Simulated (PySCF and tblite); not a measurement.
Values are calculated unless marked as measured or tabulated.
3 regioisomers of C4H5NS:

```json
{"isomer": "A", "SMILES": "[CH3:1][c:2]1[cH:3][cH:4][n:5][s:6]1"}
{"isomer": "B", "SMILES": "[CH3:1][c:2]1[cH:3][n:4][s:5][cH:6]1"}
{"isomer": "C", "SMILES": "[CH3:1][c:2]1[cH:3][cH:4][s:5][n:6]1"}
```

Each isomer is a Boltzmann average at 298.15 K over at most 6 conformers: GFN2-xTB geometries, energies B3LYP/def2-SVP (IEF-PCM, chloroform) (D3(BJ) added where defined), GFN2-xTB thermal terms. Programs: PySCF with density fitting and tblite.

Question: Rank the isomers by free energy at 298.15 K.

Answer: 
| isomer | ΔG (kcal/mol) | ΔE, lowest conformer | conformers | largest weight % | rms dipole (D) |
| --- | --- | --- | --- | --- | --- |
| C | 0.0 | 0.0 | 1 | 100 | 2.75 |
| A | 0.9 | 0.8 | 1 | 100 | 3.46 |
| B | 2.0 | 2.0 | 1 | 100 | 3.20 |

Time and hardware: the calculation behind this (11 atoms in its input) took 61 s (wall time) on one thread of Arm Neoverse V1, with a peak memory of 0.73 GiB. The host was shared with other jobs, which can slow a run.
